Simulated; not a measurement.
in.yaml

```yaml
crystal:
  periodic: [false, false, false]
  atoms:
    - {symbol: Cl, position_ang: [0.000000, 0.000000, -1.268333]}
    - {symbol: H, position_ang: [0.000000, 0.000000, -0.079333]}
    - {symbol: H, position_ang: [0.000000, 0.000000, 1.347667]}
basis:
  gaussian: {orbitals: def2-SVPD}
magnetization: {spin_polarized: false, initial_magnetization: 1}
correlation: {method: qcisd_t, electrons: valence}
accuracy: high
```

```sh
$ dft run in.yaml --threads 1 --pin off --events-out ev --progress --plain --max-ram 2393MiB
```

**Question.** One thing in this input was set wrong on purpose, beside settings that are merely unusual. What is the gravest fault, and what does the program do?

**Answer.** A method name that the input doesn't accept. How the run ends: refused.
```
Error: YAML parse error: error: line 10 column 23: unknown variant `qcisd_t`, expected one of mp2, rpa, ccsd, ccsd_t, bccd, bccd_t, ccsdt, ccsdt_q, ccsdt_q_b, ccsdtq, fci, sc_nevpt2, fic_nevpt4_sd, fic_mrcisd_q, fic_mrcisd_q_relaxed
  --> <input>:10:23
   |
 8 |   gaussian: {orbitals: def2-SVPD}
 9 | magnetization: {spin_polarized: false, initial_magnetization: 1}
10 | correlation: {method: qcisd_t, electrons: valence}
   |                       ^ unknown variant `qcisd_t`, expected one of mp2, rpa, ccsd, ccsd_t, bccd, bccd_t, ccsdt, ccsdt_q, ccsdt_q_b, ccsdtq, fci, sc_nevpt2, fic_nevpt4_sd, fic_mrcisd_q, fic_mrcisd_q_relaxed
11 | accuracy: high
   |
```

The CCSD(T)/def2-SVPD run behind this (3 atoms in its input) lasted 0.03 s of wall time on one thread of Arm Neoverse V1. The host was shared, so the time is rough. The program was a development build.
